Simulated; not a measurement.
Program: an electronic-structure code.

Input:

```yaml
crystal:
  periodic: [false, false, false]
  atoms:
    - { symbol: Al, position_ang: [0.064197, -0.102378, 0.248496] }
    - { symbol: H, position_ang: [0.302176, -0.690006, 1.722336] }
    - { symbol: H, position_ang: [1.209745, -0.120126, -0.868618] }
    - { symbol: O, position_ang: [-1.637698, -0.073693, -0.316022] }
    - { symbol: H, position_ang: [-1.907863, -0.392844, -1.188418] }
    - { symbol: O, position_ang: [-0.295574, 1.869717, 0.747293] }
    - { symbol: H, position_ang: [-1.225474, 1.821789, 0.41477] }
    - { symbol: H, position_ang: [-0.34171, 2.04824, 1.704864] }
basis:
  gaussian: { orbitals: def2-SVPD }
hamiltonian:
  xc: revpbe
  dispersion: d4
neb:
  order_check: false
  images: 7
  f_tol: 0.05
  max_iterations: 8
  final_atoms:
    - { symbol: Al, position_ang: [-0.19518297, 0.6329177, -0.31223975] }
    - { symbol: H, position_ang: [-0.13912211, -0.33039373, 2.04583017] }
    - { symbol: H, position_ang: [1.21793991, 0.04539422, -0.71246265] }
    - { symbol: O, position_ang: [-1.68932637, -0.25268791, -0.45160309] }
    - { symbol: H, position_ang: [-1.73806113, -1.14811594, -0.81667981] }
    - { symbol: O, position_ang: [-0.28273164, 2.2994336, 0.1695253] }
    - { symbol: H, position_ang: [-1.12453383, 2.73056004, 0.38119548] }
    - { symbol: H, position_ang: [0.11881713, 0.38359101, 2.16113535] }
  initial_path:
    images:
      - { positions_ang: [[0.064197, -0.102378, 0.248496], [0.302176, -0.690006, 1.722336], [1.209745, -0.120126, -0.868618], [-1.637698, -0.073693, -0.316022], [-1.907863, -0.392844, -1.188418], [-0.295574, 1.869717, 0.747293], [-1.225474, 1.821789, 0.41477], [-0.34171, 2.04824, 1.704864]] }
      - { positions_ang: [[0.04689652, -0.07582668, 0.1828312], [0.23121064, -0.52388221, 1.76561927], [1.24140073, -0.08682658, -0.85410139], [-1.6175866, -0.05011464, -0.45829682], [-1.94745763, -0.50167002, -1.06216486], [-0.28489205, 1.88997392, 0.72916989], [-1.21743324, 1.93164085, 0.43033085], [-0.28433937, 1.77740436, 1.73131288]] }
      - { positions_ang: [[0.02959604, -0.04927536, 0.11716639], [0.16024529, -0.35775842, 1.80890254], [1.27305646, -0.05352716, -0.83958479], [-1.5974752, -0.02653628, -0.60057165], [-1.98705227, -0.61049604, -0.93591173], [-0.27421009, 1.91023084, 0.71104678], [-1.20939249, 2.0414927, 0.4458917], [-0.22696874, 1.50656873, 1.75776175]] }
      - { positions_ang: [[0.01229556, -0.02272404, 0.05150159], [0.08927993, -0.19163464, 1.85218581], [1.30471219, -0.02022774, -0.82506818], [-1.5773638, -0.00295792, -0.74284647], [-2.0266469, -0.71932206, -0.80965859], [-0.26352814, 1.93048776, 0.69292367], [-1.20135173, 2.15134455, 0.46145254], [-0.16959811, 1.23573309, 1.78421063]] }
      - { positions_ang: [[-0.00500492, 0.00382728, -0.01416321], [0.01831458, -0.02551085, 1.89546908], [1.33636793, 0.01307167, -0.81055157], [-1.55725241, 0.02062044, -0.8851213], [-2.06624154, -0.82814809, -0.68340545], [-0.25284618, 1.95074469, 0.67480056], [-1.19331097, 2.2611964, 0.47701339], [-0.11222748, 0.96489745, 1.81065951]] }
      - { positions_ang: [[-0.05254943, 0.16109989, -0.08868235], [-0.02104459, -0.10173157, 1.93305935], [1.30676092, 0.02115231, -0.78602934], [-1.5902709, -0.04770665, -0.77674175], [-1.98419643, -0.90814005, -0.71672404], [-0.26031755, 2.03791692, 0.54848174], [-1.17611669, 2.37853731, 0.45305891], [-0.05446633, 0.81957084, 1.89827847]] }
      - { positions_ang: [[-0.10009394, 0.31837249, -0.16320148], [-0.06040377, -0.17795229, 1.97064962], [1.27715392, 0.02923295, -0.76150711], [-1.62328939, -0.11603373, -0.66836219], [-1.90215133, -0.98813201, -0.75004263], [-0.26778891, 2.12508914, 0.42216293], [-1.1589224, 2.49587822, 0.42910444], [0.00329483, 0.67424423, 1.98589743]] }
      - { positions_ang: [[-0.14763846, 0.4756451, -0.23772062], [-0.09976294, -0.25417301, 2.0082399], [1.24754691, 0.03731358, -0.73698488], [-1.65630788, -0.18436082, -0.55998264], [-1.82010623, -1.06812397, -0.78336122], [-0.27526028, 2.21226137, 0.29584412], [-1.14172811, 2.61321913, 0.40514996], [0.06105598, 0.52891762, 2.07351639]] }
      - { positions_ang: [[-0.19518297, 0.6329177, -0.31223975], [-0.13912211, -0.33039373, 2.04583017], [1.21793991, 0.04539422, -0.71246265], [-1.68932637, -0.25268791, -0.45160309], [-1.73806113, -1.14811594, -0.81667981], [-0.28273164, 2.2994336, 0.1695253], [-1.12453383, 2.73056004, 0.38119548], [0.11881713, 0.38359101, 2.16113535]] }
  n_images: 5
```

Launched with:

```bash
$ dft run input.yaml --threads 2 --pin off --max-ram 3072MiB --backend cpu --events-out ev --progress --plain --runs-dir out
```

Problem. What does the program answer?

Solution. The input was rejected before any iteration.

```
Error: YAML parse error: error: line 42 column 3: unknown field `n_images`, expected one of images, spring, climbing, order_check, relax_end_points, f_tol, exx_force_gate, max_iterations, max_displacement, density_extrapolation, optimiser, initial_path, freeze_fraction, magnetization_jump, magnetization_bend, levels_near_fermi, parallel_images, constraints, final_atoms
  --> <input>:42:3
   |
40 |       - { positions_ang: [[-0.14763846, 0.4756451, -0.23772062], [-…
41 |       - { positions_ang: [[-0.19518297, 0.6329177, -0.31223975], [-…
42 |   n_images: 5
   |   ^ unknown field `n_images`, expected one of images, spring, climbing, order_check, relax_end_points, f_tol, exx_force_gate, max_iterations, max_displacement, density_extrapolation, optimiser, initial_path, freeze_fraction, magnetization_jump, magnetization_bend, levels_near_fermi, parallel_images, constraints, final_atoms
```

The revPBE-D4/def2-SVPD path search behind this (8 atoms in its input) lasted 0.03 s of wall time on 2 threads of Arm Neoverse V1. The host was shared, so the time is rough. The program was a development build.
